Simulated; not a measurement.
# CH3O4S: harmonic frequencies at the relaxed geometry in Python

At which frequencies does CH3O4S vibrate? A script is to give harmonic frequencies at the relaxed geometry; the system is CH3O4S. SMILES: CS(=O)(=O)O[O].

Program: the Python package of the program. Level of theory: B3LYP/def2-SVP. These are calculated values, not measurements.

## 1. Starting point

Bond lengths: C1–S2 1.780 Å, S2–O3 1.502 Å, S2–O4 1.503 Å, S2–O5 1.684 Å, O5–O6 1.317 Å, C1–H7 1.110 Å, C1–H8 1.109 Å, C1–H9 1.110 Å. Angles: C1–S2–O3 109.0°, C1–S2–O4 109.8°, C1–S2–O5 110.1°, O3–S2–O4 109.1°, O3–S2–O5 109.0°, O4–S2–O5 109.9°, S2–C1–H7 109.6°, S2–C1–H8 109.7°, S2–C1–H9 109.5°, H7–C1–H8 109.3°, H7–C1–H9 109.4°, H8–C1–H9 109.4°, S2–O5–O6 105.1°.

No structure file is read: the coordinates are typed or built in the script.

## 2. Script

Contents of run_freq.py:

```python
# -*- coding: utf-8 -*-
'''Vibrations and zero-point energy of CH3O4S.'''

import itertools

import dft
from ase.data import atomic_numbers, covalent_radii
import numpy as np

SETTINGS = {
    'basis_set': 'def2-SVP',
    'xc': 'b3lyp',
}


def main():
    geometry_ang = [
        ('C', (-1.092, -0.0533, -0.091)),
        ('S', (0.6365, -0.4136, 0.1353)),
        ('O', (0.9223, -1.7917, -0.3903)),
        ('O', (0.9787, -0.3651, 1.5984)),
        ('O', (1.5748, 0.7004, -0.7091)),
        ('O', (1.339, 1.8585, -0.128)),
        ('H', (-1.7025, -0.8195, 0.4299)),
        ('H', (-1.3229, 0.9475, 0.3286)),
        ('H', (-1.3338, -0.0631, -1.1738)),
    ]
    system = dft.Crystal.molecule()
    for symbol, xyz in geometry_ang:
        system = system.atom(symbol, xyz)

    base = system.calculation()
    base = base.basis(gaussian=SETTINGS['basis_set'])
    base = base.functional(SETTINGS['xc']).spin('collinear', total=1)
    symbols = [site.symbol for site in system.cartesian_sites]
    start = np.array([site.position_ang for site in system.cartesian_sites], dtype=float)
    data = base.relax(force_tolerance=0.003).run().report
    end = np.array(data['positions_ang'])

    # pairs closer than 1.2 times the sum of covalent radii, before or after
    radius = [covalent_radii[atomic_numbers[s]] for s in symbols]
    span = lambda where, i, j: np.linalg.norm(where[i] - where[j])
    bonded = [(i, j) for i, j in itertools.combinations(range(len(symbols)), 2) if min(span(start, i, j), span(end, i, j)) < 1.2 * (radius[i] + radius[j])]
    print('pair        before    after (A)')
    for i, j in bonded:
        print(f'{symbols[i]}{i}-{symbols[j]}{j}'.ljust(10), f'{span(start, i, j):8.4f} {span(end, i, j):8.4f}')

    # same settings at the minimum
    minimum = dft.Crystal.molecule()
    for symbol, place in zip(symbols, end):
        minimum = minimum.atom(symbol, place.tolist())
    vibrating = minimum.calculation()
    vibrating = vibrating.basis(gaussian=SETTINGS['basis_set']).functional(SETTINGS['xc'])
    vibrating = vibrating.spin('collinear', total=1)
    vibrating = vibrating.phonons(temperatures=(200, 600, 100))
    vib = vibrating.run().report['vibrations']
    sums = vib['harmonic_sums']
    modes = [m['omega_inv_cm'] for m in sums['modes_at_gamma'] if m['rigid_motion'] == 'no']
    for number, w in enumerate(modes, start=1):
        print(f'mode {number:2d} {w:9.1f} 1/cm {w / 8065.544 * 1000:8.2f} meV')
    print('imaginary modes:', sum(w < 0 for w in modes), ' zero-point energy:', round(sums['zero_point_energy_ev'], 4), 'eV')
    print('T (K)   F_vib (eV)   S_vib (meV/K)   C_vib (meV/K)')
    for row in zip(sums['temperatures_k'], sums['vibrational_free_energy_ev'], vib['entropy_ev_per_k'], vib['heat_capacity_ev_per_k']):
        print(f'{row[0]:6.1f} {row[1]:11.4f} {1000 * row[2]:13.4f} {1000 * row[3]:15.4f}')


if __name__ == '__main__':
    main()
```

## 3. The run

Command:

```console
$ python run_freq.py
```

The program printed:

```text
pair        before    after (A)
C0-S1        1.7801   1.7947
C0-H6        1.1096   1.0985
C0-H7        1.1095   1.0970
C0-H8        1.1095   1.0967
S1-O2        1.5024   1.4512
S1-O3        1.5034   1.4519
S1-O4        1.6836   1.8373
O4-O5        1.3170   1.2897
mode  1      79.7 1/cm     9.88 meV
mode  2     195.0 1/cm    24.17 meV
mode  3     207.3 1/cm    25.70 meV
mode  4     268.7 1/cm    33.32 meV
mode  5     288.7 1/cm    35.80 meV
mode  6     327.7 1/cm    40.64 meV
mode  7     443.3 1/cm    54.96 meV
mode  8     484.5 1/cm    60.07 meV
mode  9     569.0 1/cm    70.54 meV
mode 10     721.2 1/cm    89.42 meV
mode 11     962.0 1/cm   119.27 meV
mode 12     967.1 1/cm   119.90 meV
mode 13    1169.3 1/cm   144.98 meV
mode 14    1195.7 1/cm   148.25 meV
mode 15    1308.9 1/cm   162.28 meV
mode 16    1395.1 1/cm   172.97 meV
mode 17    1424.0 1/cm   176.56 meV
mode 18    1432.4 1/cm   177.60 meV
mode 19    3066.2 1/cm   380.15 meV
mode 20    3190.0 1/cm   395.51 meV
mode 21    3204.9 1/cm   397.36 meV
imaginary modes: 0  zero-point energy: 1.4197 eV
T (K)   F_vib (eV)   S_vib (meV/K)   C_vib (meV/K)
 200.0      1.3877        0.4068          0.5325
 300.0      1.3341        0.6631          0.7383
 400.0      1.2558        0.8997          0.9094
 500.0      1.1547        1.1181          1.0485
 600.0      1.0327        1.3194          1.1590
```

It took 6.5 min on 1 thread of Arm Neoverse V2, shared host; peak memory 0.4 GiB.

## 4. The runs side by side

One row for each of the 2 runs:

```
run  kind of run  energy from run 1 (eV)  <S²>  SCF cycles in all  CPU time (s)
  1   relaxation                  0.0000  0.75                141           120
  2      phonons                  0.0000  0.75                352           270
```

## 5. Path of the relaxation of run 1

Relaxation path:

| step | energy from step 1 (eV) | largest force component (eV/Å) |
| --- | --- | --- |
| 1 | 0.0000 | 7.0181 |
| 2 | -0.4925 | 4.0867 |
| 3 | -0.7654 | 0.8997 |
| 4 | -0.8069 | 0.4096 |
| 5 | -0.8134 | 0.0614 |
| 6 | -0.8143 | 0.0340 |
| 7 | -0.8147 | 0.0327 |
| 8 | -0.8152 | 0.0302 |
| 9 | -0.8153 | 0.0272 |
| 10 | -0.8153 | 0.0178 |
| 11 | -0.8153 | 0.0035 |
| 12 | -0.8153 | 0.0023 |

Step 1 is the start.

Before: Bond lengths: C1–S2 1.780 Å, S2–O3 1.502 Å, S2–O4 1.503 Å, S2–O5 1.684 Å, O5–O6 1.317 Å, C1–H7 1.110 Å, C1–H8 1.109 Å, C1–H9 1.110 Å. Angles: C1–S2–O3 109.0°, C1–S2–O4 109.8°, C1–S2–O5 110.1°, O3–S2–O4 109.1°, O3–S2–O5 109.0°, O4–S2–O5 109.9°, S2–C1–H7 109.6°, S2–C1–H8 109.7°, S2–C1–H9 109.5°, H7–C1–H8 109.3°, H7–C1–H9 109.4°, H8–C1–H9 109.4°, S2–O5–O6 105.1°.

After: Bond lengths: C1–S2 1.795 Å, S2–O3 1.451 Å, S2–O4 1.452 Å, S2–O5 1.837 Å, O5–O6 1.290 Å, C1–H7 1.098 Å, C1–H8 1.097 Å, C1–H9 1.097 Å. Angles: C1–S2–O3 111.7°, C1–S2–O4 109.8°, C1–S2–O5 98.0°, O3–S2–O4 124.0°, O3–S2–O5 102.9°, O4–S2–O5 106.8°, S2–C1–H7 106.1°, S2–C1–H8 107.3°, S2–C1–H9 108.1°, H7–C1–H8 111.2°, H7–C1–H9 111.4°, H8–C1–H9 112.3°, S2–O5–O6 111.6°.

## 6. Harmonic frequencies

Frequencies (cm⁻¹; negative: imaginary): 80, 195, 207, 269, 289, 328, 443, 484, 569, 721, 962, 967, 1169, 1196, 1309, 1395, 1424, 1432, 3066, 3190, 3205.

## 7. Summary of results

| quantity | value |
| --- | --- |
| runs compared | 2 |
| moves of the relaxation of run 1 | 11 |
| energy gained in run 1 | 0.815 eV |
| last largest force component of run 1 | 0.0023 eV/Å |
| highest frequency | 3205 cm⁻¹ |
| imaginary modes | 0 |
| zero-point energy | 1.420 eV |

**Reading.** Run 1: The relaxation took 11 moves; the largest shift is 0.199 Å, of atom 2 (S). All frequencies are real, so the geometry is a minimum. The values are harmonic; measured fundamentals also hold anharmonic shifts, mostly downward for stretches. Caveats:
- The frequencies are harmonic and unscaled, in a modest basis.
- b3lyp holds the VWN-RPA fit, as in Gaussian; the form of ORCA and Turbomole is b3lyp5.
- The result belongs to the one conformer reached from this start, and soft torsions count as harmonic oscillators.
